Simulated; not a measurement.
**Molecular dynamics of AlBH₄S**

Input file:

```yaml
crystal:
  periodic: [false, false, false]
  atoms:
    - { symbol: B, position_ang: [-1.442213, 0.271615, -0.504498] }
    - { symbol: S, position_ang: [-0.054182, 1.327435, -0.089884] }
    - { symbol: Al, position_ang: [1.450879, -0.193121, 0.483925] }
    - { symbol: H, position_ang: [-1.371307, -0.930869, -0.425217] }
    - { symbol: H, position_ang: [-2.453271, 0.819516, -0.867347] }
    - { symbol: H, position_ang: [1.067422, -1.726574, 0.42486] }
    - { symbol: H, position_ang: [2.863871, 0.363999, 0.932662] }
basis:
  gaussian: { orbitals: def2-SVP }
hamiltonian:
  xc: pbe0
md:
  timestep: 0.5
  n_steps: 300
  ensemble: nvt_nose_hoover
  temperature: 400.0
  initial_velocities: maxwell_boltzmann
  seed: 475739
  nose_hoover: { tau: 50.0, chain_length: 5 }
scf:
  lower_state_search: "off"
```

Command:

```bash
$ dft run input.yaml --threads 1 --pin off --max-ram 2048MiB --backend cpu --events-out ev --progress --plain --runs-dir out
```

It starts from a relaxed structure.

Output, in part (step lines, the closing report, with atoms numbered from 0):

```
md step     0: t =     0.00 fs  T =   400.0 K  F+E_penalty+E_count = -18160.49567215 eV  E_kin = 0.258520 eV  conserved = -18160.23715215 eV  (12 SCF iters)
md step     1: t =     0.50 fs  T =   393.9 K  F+E_penalty+E_count = -18160.49171644 eV  E_kin = 0.254600 eV  conserved = -18160.23711667 eV  (20 SCF iters)
md step     2: t =     1.00 fs  T =   376.8 K  F+E_penalty+E_count = -18160.48050615 eV  E_kin = 0.243508 eV  conserved = -18160.23699878 eV  (20 SCF iters)
md step     3: t =     1.50 fs  T =   351.4 K  F+E_penalty+E_count = -18160.46392571 eV  E_kin = 0.227111 eV  conserved = -18160.23681989 eV  (20 SCF iters)
md step     4: t =     2.00 fs  T =   322.1 K  F+E_penalty+E_count = -18160.44479739 eV  E_kin = 0.208188 eV  conserved = -18160.23662269 eV  (14 SCF iters)
md step     5: t =     2.50 fs  T =   293.6 K  F+E_penalty+E_count = -18160.42621033 eV  E_kin = 0.189780 eV  conserved = -18160.23646009 eV  (14 SCF iters)
md step     6: t =     3.00 fs  T =   269.8 K  F+E_penalty+E_count = -18160.41070824 eV  E_kin = 0.174387 eV  conserved = -18160.23637500 eV  (14 SCF iters)
md step     7: t =     3.50 fs  T =   252.7 K  F+E_penalty+E_count = -18160.39963049 eV  E_kin = 0.163334 eV  conserved = -18160.23638300 eV  (14 SCF iters)
[... lines left out ...]
md step   297: t =   148.50 fs  T =   826.9 K  F+E_penalty+E_count = -18160.53538061 eV  E_kin = 0.534455 eV  conserved = -18160.23653445 eV  (20 SCF iters)
md step   298: t =   149.00 fs  T =   792.7 K  F+E_penalty+E_count = -18160.51481413 eV  E_kin = 0.512303 eV  conserved = -18160.23640158 eV  (20 SCF iters)
md step   299: t =   149.50 fs  T =   752.9 K  F+E_penalty+E_count = -18160.49070281 eV  E_kin = 0.486628 eV  conserved = -18160.23622654 eV  (20 SCF iters)
md step   300: t =   150.00 fs  T =   711.9 K  F+E_penalty+E_count = -18160.46571987 eV  E_kin = 0.460082 eV  conserved = -18160.23605782 eV  (20 SCF iters)
Total energy: -18160.46574803 eV, -667.3848066344 hartree
Atom 0 at    -1.025887     0.086398    -0.189042 Å, force    -1.887737    -0.359700     1.080645 eV/Å
Atom 1 at    -0.011966     1.455978    -0.202018 Å, force     0.646549     1.611947    -0.497579 eV/Å
Atom 2 at     1.214115    -0.247554     0.441993 Å, force    -0.015866     0.028397     1.059353 eV/Å
Atom 3 at    -0.639914    -0.993543     0.342560 Å, force     0.127663    -0.042505    -0.463739 eV/Å
Atom 4 at    -2.252638     0.232345    -0.280772 Å, force     0.739100    -0.564446    -0.283551 eV/Å
Atom 5 at     1.948974    -0.951386    -0.670394 Å, force     0.543449    -0.667147    -0.858409 eV/Å
Atom 6 at     1.580387    -0.406401     1.979442 Å, force    -0.153159    -0.006547    -0.036720 eV/Å
Dipole moment:    -0.055630    -0.106899    -0.006035 e Å
```

The steps, from the saved trajectory:

```csv
time (fs),T (K),potential energy less start (eV),conserved less start (meV/atom)
0.0,400,0.000,0.00
5.0,232,0.109,0.07
10.0,144,0.168,0.09
15.0,206,0.130,0.10
20.0,259,0.101,0.08
25.0,263,0.104,0.03
30.0,179,0.166,0.08
35.0,242,0.133,0.09
40.0,240,0.148,0.12
45.0,221,0.174,0.09
50.0,246,0.169,0.05
55.0,220,0.201,0.10
60.0,276,0.183,0.10
65.0,303,0.185,0.14
70.0,330,0.190,0.10
75.0,230,0.268,0.12
80.0,287,0.244,0.13
85.0,435,0.163,0.08
90.0,288,0.270,0.15
95.0,237,0.309,0.14
100.0,339,0.250,0.15
105.0,569,0.110,0.11
110.0,465,0.184,0.10
115.0,203,0.357,0.21
120.0,457,0.197,0.15
125.0,494,0.179,0.16
130.0,452,0.209,0.07
135.0,439,0.220,0.08
140.0,584,0.130,0.21
145.0,906,-0.081,0.13
150.0,712,0.030,0.16
```

All steps were run. The conserved energy stayed within 0.27 meV per atom of its start (net change 0.16 meV per atom), so the integration is sound. The mean temperature of the second half is 11 % above the set value. A run of 0.15 ps of so small a system gives no equilibrium averages.

Joined: B1–Al3 3.09 → 2.35 Å. Pairs count as bonded within 1.25 times the sum of covalent radii (0.12 Å more for H–H).

Last frame:

```xyz
7
Properties=species:S:1:pos:R:3
B -1.026 0.086 -0.189
S -0.012 1.456 -0.202
Al 1.214 -0.248 0.442
H -0.640 -0.994 0.343
H -2.253 0.232 -0.281
H 1.949 -0.951 -0.670
H 1.580 -0.406 1.979
```

Run time: 7.7 min on 1 CPU thread of a shared host.
